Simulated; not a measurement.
# Nudged elastic band run: C2H6N2O

Input:

```yaml
crystal:
  periodic: [false, false, false]
  atoms:
    - { symbol: "N", position_ang: [-0.16678, 1.537754, 0.73467] }
    - { symbol: C, position_ang: [0.330552, 0.225343, 0.588332] }
    - { symbol: "N", position_ang: [-0.555892, -0.899998, 0.152506] }
    - { symbol: C, position_ang: [0.363357, -1.052874, -0.980782] }
    - { symbol: O, position_ang: [1.167248, 0.069382, -0.580518] }
    - { symbol: H, position_ang: [-0.523956, 1.753384, 1.668608] }
    - { symbol: H, position_ang: [-0.823592, 1.823814, 0.0008] }
    - { symbol: H, position_ang: [0.880413, -0.030476, 1.528097] }
    - { symbol: H, position_ang: [-1.472174, -0.535426, -0.137748] }
    - { symbol: H, position_ang: [0.944148, -2.006497, -0.951562] }
    - { symbol: H, position_ang: [-0.077924, -0.941305, -2.001703] }
basis:
  gaussian: { orbitals: def2-SVP }
hamiltonian:
  xc: pbe
neb:
  order_check: false
  images: 5
  f_tol: 0.03
  max_iterations: 60
  final_atoms:
    - { symbol: "N", position_ang: [-0.51739128, 1.35344934, 0.85269648] }
    - { symbol: C, position_ang: [0.2130229, 0.15443933, 0.67222448] }
    - { symbol: "N", position_ang: [-0.55053679, -0.98347344, 0.13936819] }
    - { symbol: C, position_ang: [0.38426716, -0.99564933, -0.99019516] }
    - { symbol: O, position_ang: [1.14856548, 0.09625596, -0.45772717] }
    - { symbol: H, position_ang: [0.00829829, 2.05614125, 1.38350506] }
    - { symbol: H, position_ang: [-0.79796725, 1.76233994, -0.04783001] }
    - { symbol: H, position_ang: [0.75173013, -0.06687268, 1.62600545] }
    - { symbol: H, position_ang: [-1.51259283, -0.71558212, -0.09798225] }
    - { symbol: H, position_ang: [0.99322907, -1.9294022, -1.06041847] }
    - { symbol: H, position_ang: [-0.05522488, -0.78854505, -1.9989466] }
  initial_path:
    images:
      - { positions_ang: [[-0.16678, 1.537754, 0.73467], [0.330552, 0.225343, 0.588332], [-0.555892, -0.899998, 0.152506], [0.363357, -1.052874, -0.980782], [1.167248, 0.069382, -0.580518], [-0.523956, 1.753384, 1.668608], [-0.823592, 1.823814, 0.0008], [0.880413, -0.030476, 1.528097], [-1.472174, -0.535426, -0.137748], [0.944148, -2.006497, -0.951562], [-0.077924, -0.941305, -2.001703]] }
      - { positions_ang: [[-0.2236807, 1.48838025, 0.77469475], [0.32325218, 0.22444397, 0.56712075], [-0.5913397, -0.86385893, 0.13123307], [0.37915086, -1.07296594, -0.96865327], [1.0413201, 0.12094388, -0.66797831], [-0.62203262, 1.655103, 1.70359048], [-0.65130441, 1.93656298, 0.04774513], [0.95642476, -0.0428308, 1.43334748], [-1.46064832, -0.46705701, -0.18295876], [1.00005088, -1.95589962, -0.85010416], [-0.08579304, -1.07972077, -1.96733717]] }
      - { positions_ang: [[-0.2805814, 1.4390065, 0.81471951], [0.31595237, 0.22354495, 0.5459095], [-0.6267874, -0.82771987, 0.10996015], [0.39494471, -1.09305788, -0.95652455], [0.9153922, 0.17250575, -0.75543861], [-0.72010924, 1.556822, 1.73857297], [-0.47901681, 2.04931196, 0.09469025], [1.03243652, -0.0551856, 1.33859796], [-1.44912263, -0.39868803, -0.22816952], [1.05595375, -1.90530225, -0.74864631], [-0.09366208, -1.21813655, -1.93297134]] }
      - { positions_ang: [[-0.33748209, 1.38963275, 0.85474426], [0.30865255, 0.22264592, 0.52469825], [-0.66223509, -0.7915808, 0.08868722], [0.41073857, -1.11314981, -0.94439582], [0.78946431, 0.22406763, -0.84289892], [-0.81818585, 1.458541, 1.77355545], [-0.30672922, 2.16206093, 0.14163538], [1.10844827, -0.06754039, 1.24384844], [-1.43759695, -0.33031904, -0.27338028], [1.11185663, -1.85470487, -0.64718847], [-0.10153112, -1.35655232, -1.89860551]] }
      - { positions_ang: [[-0.39745182, 1.37757161, 0.85406167], [0.276776, 0.19991039, 0.57387366], [-0.62500233, -0.85554501, 0.10558088], [0.40191476, -1.07398299, -0.95966227], [0.9091647, 0.18146374, -0.71450834], [-0.54269114, 1.65774109, 1.64353866], [-0.47047523, 2.0288206, 0.07848025], [0.98954223, -0.06731782, 1.37123411], [-1.46259558, -0.45874007, -0.21491427], [1.07231411, -1.87960398, -0.7849318], [-0.08609571, -1.16721656, -1.93205254]] }
      - { positions_ang: [[-0.45742155, 1.36551047, 0.85337907], [0.24489945, 0.17717486, 0.62304907], [-0.58776956, -0.91950923, 0.12247454], [0.39309096, -1.03481616, -0.97492872], [1.02886509, 0.13885985, -0.58611775], [-0.26719642, 1.85694117, 1.51352186], [-0.63422124, 1.89558027, 0.01532512], [0.87063618, -0.06709525, 1.49861978], [-1.4875942, -0.5871611, -0.15644826], [1.03277159, -1.90450309, -0.92267514], [-0.07066029, -0.97788081, -1.96549957]] }
      - { positions_ang: [[-0.51739128, 1.35344934, 0.85269648], [0.2130229, 0.15443933, 0.67222448], [-0.55053679, -0.98347344, 0.13936819], [0.38426716, -0.99564933, -0.99019516], [1.14856548, 0.09625596, -0.45772717], [0.00829829, 2.05614125, 1.38350506], [-0.79796725, 1.76233994, -0.04783001], [0.75173013, -0.06687268, 1.62600545], [-1.51259283, -0.71558212, -0.09798225], [0.99322907, -1.9294022, -1.06041847], [-0.05522488, -0.78854505, -1.9989466]] }
```

Launched with:

```bash
$ dft run input.yaml --threads 2 --pin off --max-ram 3072MiB --backend cpu --events-out ev --progress --plain --runs-dir out
```

Output, in part (warnings, iteration lines, the closing report on the highest movable image, with atoms numbered from 0):

```
NEB end point (image 0): max|allowed force component| = 3.923e-3 eV/Å (the criterion of neb.relax_end_points is 1.000e-2)
NEB end point (image 6): max|allowed force component| = 7.614e-3 eV/Å (the criterion of neb.relax_end_points is 1.000e-2)
NEB iter   1: max|band force component| = 1.187e1 eV/Å  barrier→ = 1.5888 eV  barrier← = 1.7025 eV  Δτ_max = 0.1990 Å  (199 SCF iters)
NEB iter   2: max|band force component| = 1.496e0 eV/Å  barrier→ = 0.3452 eV  barrier← = 0.4589 eV  Δτ_max = 0.2000 Å  (172 SCF iters)
NEB iter   3: max|band force component| = 7.426e-1 eV/Å  barrier→ = 0.1585 eV  barrier← = 0.2723 eV  Δτ_max = 0.1997 Å  (157 SCF iters)
NEB iter   4: max|band force component| = 5.932e-1 eV/Å  barrier→ = 0.0809 eV  barrier← = 0.1946 eV  Δτ_max = 0.1535 Å  (152 SCF iters)
NEB iter   5: max|band force component| = 5.100e-1 eV/Å  barrier→ = 0.0415 eV  barrier← = 0.1552 eV  Δτ_max = 0.1661 Å  (147 SCF iters)
NEB iter   6: max|band force component| = 2.631e-1 eV/Å  barrier→ = 0.0209 eV  barrier← = 0.1347 eV  CI = image 2  Δτ_max = 0.1005 Å  (147 SCF iters)
NEB iter   7: max|band force component| = 2.343e-1 eV/Å  barrier→ = 0.0233 eV  barrier← = 0.1371 eV  CI = image 2  Δτ_max = 0.0194 Å  (154 SCF iters)
NEB iter   8: max|band force component| = 1.225e-1 eV/Å  barrier→ = 0.0209 eV  barrier← = 0.1346 eV  CI = image 2  Δτ_max = 0.0179 Å  (156 SCF iters)
NEB iter   9: max|band force component| = 4.807e-2 eV/Å  barrier→ = 0.0196 eV  barrier← = 0.1333 eV  CI = image 2  Δτ_max = 0.0076 Å  (156 SCF iters)
NEB iter  10: max|band force component| = 1.620e-2 eV/Å  barrier→ = 0.0195 eV  barrier← = 0.1333 eV  CI = image 2  Δτ_max = 0.0000 Å  (399 SCF iters)
Total energy: -7183.66223503 eV, -263.9947178764 hartree
Atom 0 at    -0.285214     1.467327     0.762475 Å, force    -0.002923     0.006166    -0.004148 eV/Å
Atom 1 at     0.278266     0.202316     0.600407 Å, force     0.004953    -0.008456     0.008619 eV/Å
Atom 2 at    -0.564366    -0.930741     0.117758 Å, force     0.000299     0.014759    -0.003165 eV/Å
Atom 3 at     0.386772    -1.055221    -0.991123 Å, force     0.002953    -0.006975     0.003609 eV/Å
Atom 4 at     1.166431     0.066371    -0.552545 Å, force    -0.009816    -0.006968    -0.002634 eV/Å
Atom 5 at    -0.324025     1.904642     1.678257 Å, force    -0.000681    -0.000246    -0.000180 eV/Å
Atom 6 at    -0.866519     1.862018     0.024337 Å, force     0.000367     0.000173     0.000269 eV/Å
Atom 7 at     0.815315    -0.048951     1.548175 Å, force     0.000817    -0.000580     0.000412 eV/Å
Atom 8 at    -1.483785    -0.584903    -0.183434 Å, force    -0.001928    -0.003469     0.002902 eV/Å
Atom 9 at     0.974429    -2.005126    -0.962290 Å, force     0.003862     0.002265    -0.003897 eV/Å
Atom 10 at    -0.031904    -0.934630    -2.021317 Å, force     0.002098     0.003329    -0.001788 eV/Å
Dipole moment:    -0.430579     0.265826     0.067122 e Å
```

It converged. A vibrational analysis at the climbing image gives one clearly imaginary mode, 404i cm⁻¹: a first-order saddle point.

Final band (atoms are numbered from 1 in the order of the input):

| image | path coordinate (Å) | energy (kcal/mol) | height of N1 over the plane of its neighbours (Å) |
| --- | --- | --- | --- |
| 0 | 0.00 | 0.0 | -0.29 |
| 1 | 0.17 | 0.2 | -0.23 |
| 2 | 0.34 | 0.5 | -0.09 |
| 3 | 0.53 | -0.3 | 0.10 |
| 4 | 0.72 | -1.8 | 0.26 |
| 5 | 0.91 | -2.5 | 0.33 |
| 6 | 1.10 | -2.6 | 0.35 |

Time of the run: 54 s on 2 threads of Intel(R) Xeon(R) Platinum 8488C (Sapphire Rapids), with other jobs on the host, peak memory 0.21 GiB.
